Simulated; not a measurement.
System: 1T (CdI2-type) HfSe2. Method: LDA (PAW).

Numerical settings: plane-wave cutoff 520 eV, 12×12×6 k mesh (along the axes of the cell as run), Fermi–Dirac smearing 0.01 eV, scalar-relativistic PAW data made under PBE.

The volume scan:

```json
[
 {"V (Å³/atom)": "22.328", "E − E_lowest (meV/atom)": "4.24"},
 {"V (Å³/atom)": "22.793", "E − E_lowest (meV/atom)": "0.99"},
 {"V (Å³/atom)": "23.258", "E − E_lowest (meV/atom)": "0.00"},
 {"V (Å³/atom)": "23.723", "E − E_lowest (meV/atom)": "0.84"},
 {"V (Å³/atom)": "24.188", "E − E_lowest (meV/atom)": "3.18"}
]
```

**Question.** Estimate the bulk modulus and its pressure derivative from these points.

**Answer.** V0 = 23.261 Å³/atom, B0 = 31.6 GPa, B′ = 9.4 (fit to the energies at full precision).

Shape and atoms are relaxed at each volume.

Spin–orbit coupling is not included.

The computed numbers hold no vibrational or temperature effects.
